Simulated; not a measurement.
Born–Oppenheimer molecular dynamics of H4OSi (6 atoms, charge 0, multiplicity 1). It starts at the highest image of a converged band. Of that band: Beside the main top the profile has a ripple of under 15 meV (maxima at images 1, 4), which may be a very shallow well or noise. Neighbouring images differ by up to 2.0 eV, so the band resolves the path poorly. A vibrational analysis at the climbing image gives one clearly imaginary mode, 1464i cm⁻¹: a first-order saddle point.

These are results of RKS PBE0/cc-pVDZ, not measurements.

```json
{"ensemble": "NVE (velocity Verlet)", "time step": "0.5 fs", "steps asked": "200", "starting velocities drawn for": "300 K", "seed": "3889"}
```

Frames 5 fs apart, positions in Å, forces in eV/Å.

Velocities at 10 fs (Å/ps):

```
Si 0.92 0.95 5.44
O -4.44 -0.42 -1.09
H -12.41 10.61 3.24
H 24.90 -12.74 -112.00
H 17.56 -10.22 -15.04
H 14.66 -7.35 -10.63
```

```xyz
6
Properties=species:S:1:pos:R:3:forces:R:3 time_fs=10 energy_less_start_eV=-0.671 T=1600
Si 0.170 0.043 -0.316 1.10 -0.39 3.79
O 0.667 0.213 1.526 -1.29 0.34 -1.16
H 0.383 -0.658 1.799 -0.10 -0.56 0.80
H 1.633 -0.107 0.055 0.20 -0.02 -2.17
H -0.689 1.208 -0.495 -0.10 0.68 -0.76
H -0.712 -1.178 -0.285 0.19 -0.04 -0.51
6
Properties=species:S:1:pos:R:3:forces:R:3 time_fs=15 energy_less_start_eV=-2.470 T=5070
Si 0.182 0.045 -0.271 2.78 -0.20 2.99
O 0.634 0.211 1.508 -1.46 -1.10 -2.03
H 0.314 -0.639 1.894 0.34 0.89 -0.12
H 1.719 -0.160 -0.748 -1.90 0.39 -0.34
H -0.619 1.246 -0.664 0.24 -0.07 -0.26
H -0.620 -1.217 -0.400 0.00 0.08 -0.24
6
Properties=species:S:1:pos:R:3:forces:R:3 time_fs=20 energy_less_start_eV=-1.941 T=4052
Si 0.215 0.045 -0.203 0.94 0.06 -3.19
O 0.582 0.200 1.460 0.17 0.57 -1.36
H 0.286 -0.522 2.011 -0.12 -0.46 0.12
H 1.429 -0.133 -1.607 -1.23 0.30 2.70
H -0.500 1.276 -0.874 0.35 -0.76 1.14
H -0.524 -1.232 -0.560 -0.10 0.30 0.58
6
Properties=species:S:1:pos:R:3:forces:R:3 time_fs=25 energy_less_start_eV=-0.809 T=1865
Si 0.256 0.045 -0.161 -1.05 -1.27 -6.44
O 0.531 0.193 1.399 1.14 0.48 2.72
H 0.267 -0.427 2.094 0.20 0.01 -0.57
H 0.872 -0.042 -1.887 1.11 -0.22 2.54
H -0.329 1.179 -0.847 -0.96 1.21 0.89
H -0.457 -1.193 -0.595 -0.45 -0.21 0.86
6
Properties=species:S:1:pos:R:3:forces:R:3 time_fs=30 energy_less_start_eV=-0.925 T=2084
Si 0.288 0.035 -0.171 -3.82 0.01 -4.16
O 0.498 0.195 1.373 1.96 0.90 3.76
H 0.277 -0.378 2.105 0.17 -0.47 -0.22
H 0.571 0.001 -1.608 2.98 -0.47 -0.78
H -0.356 1.317 -0.594 -0.65 0.42 0.77
H -0.499 -1.200 -0.433 -0.64 -0.38 0.64
6
Properties=species:S:1:pos:R:3:forces:R:3 time_fs=35 energy_less_start_eV=-1.680 T=3540
Si 0.287 0.026 -0.211 -4.97 1.24 0.08
O 0.493 0.210 1.397 1.81 0.72 1.63
H 0.323 -0.443 2.069 0.19 -0.71 -0.04
H 0.940 -0.060 -1.514 1.45 -0.18 -0.17
H -0.513 1.526 -0.209 0.92 -1.97 -0.88
H -0.653 -1.255 -0.146 0.59 0.90 -0.62
6
Properties=species:S:1:pos:R:3:forces:R:3 time_fs=40 energy_less_start_eV=-1.301 T=2814
Si 0.248 0.026 -0.251 0.46 0.40 1.13
O 0.514 0.232 1.451 0.98 -1.39 0.52
H 0.433 -0.609 1.963 0.40 0.87 -0.63
H 1.611 -0.160 -1.513 -2.28 0.26 2.13
H -0.496 1.344 -0.015 0.15 -0.18 -1.85
H -0.702 -1.146 0.009 0.28 0.04 -1.30
6
Properties=species:S:1:pos:R:3:forces:R:3 time_fs=45 energy_less_start_eV=-1.586 T=3367
Si 0.215 0.027 -0.281 4.41 -0.66 3.17
O 0.550 0.240 1.508 0.00 -0.39 -2.32
H 0.621 -0.675 1.783 0.22 -0.35 0.64
H 1.792 -0.203 -1.052 -2.78 0.35 0.74
H -0.495 1.208 -0.221 -1.17 2.43 -1.36
H -0.708 -1.055 -0.121 -0.68 -1.39 -0.88
6
Properties=species:S:1:pos:R:3:forces:R:3 time_fs=50 energy_less_start_eV=-1.418 T=3046
Si 0.206 0.026 -0.285 -6.31 2.33 4.15
O 0.587 0.235 1.535 -1.01 -1.27 -2.34
H 0.855 -0.702 1.700 -0.11 0.95 0.31
H 1.476 -0.187 -0.466 4.90 -0.86 -2.31
H -0.651 1.442 -0.714 1.57 -2.08 0.35
H -0.799 -1.188 -0.461 0.95 0.93 -0.15
6
Properties=species:S:1:pos:R:3:forces:R:3 time_fs=55 energy_less_start_eV=-1.561 T=3315
Si 0.167 0.041 -0.258 2.04 -0.19 0.81
O 0.606 0.217 1.527 -2.27 0.30 -1.80
H 1.094 -0.599 1.698 0.10 -0.01 -0.04
H 1.767 -0.287 -0.300 -1.65 0.28 -1.51
H -0.496 1.285 -1.138 1.11 -1.21 1.62
H -0.710 -1.159 -0.828 0.67 0.82 0.93
6
Properties=species:S:1:pos:R:3:forces:R:3 time_fs=60 energy_less_start_eV=-0.874 T=1993
Si 0.139 0.054 -0.220 6.47 -2.61 1.83
O 0.596 0.200 1.493 -1.89 0.17 -0.98
H 1.311 -0.442 1.675 -0.47 0.40 -0.57
H 1.883 -0.359 -0.486 -2.49 0.47 -0.36
H -0.111 0.932 -1.262 -0.58 3.10 -0.68
H -0.494 -0.988 -1.002 -1.05 -1.54 0.76
6
Properties=species:S:1:pos:R:3:forces:R:3 time_fs=65 energy_less_start_eV=-1.593 T=3373
Si 0.160 0.050 -0.175 1.92 -0.29 -3.78
O 0.556 0.186 1.445 -0.40 0.08 0.69
H 1.450 -0.200 1.539 -0.60 0.30 -0.06
H 1.470 -0.334 -0.765 0.85 -0.42 0.10
H 0.188 1.098 -1.368 -0.86 0.34 1.78
H -0.477 -1.078 -0.969 -0.90 -0.01 1.26
```

Of the whole run (100 fs, mean temperature of the second half 3325 K): The conserved energy stayed within 1.3 meV per atom of its start (net change -0.18 meV per atom), so the integration is sound. The kinetic energy rose, since the run started high on the potential surface and went downhill. A run of 0.1 ps of so small a system gives no equilibrium averages. The orbitals stay closed-shell, which can raise the energy where a bond breaks towards radicals; this wasn't checked here.

Run time: 76 s on 1 thread of AMD EPYC 9R45 96-Core Processor (Zen 5), on a shared host, peak memory 0.11 GiB.
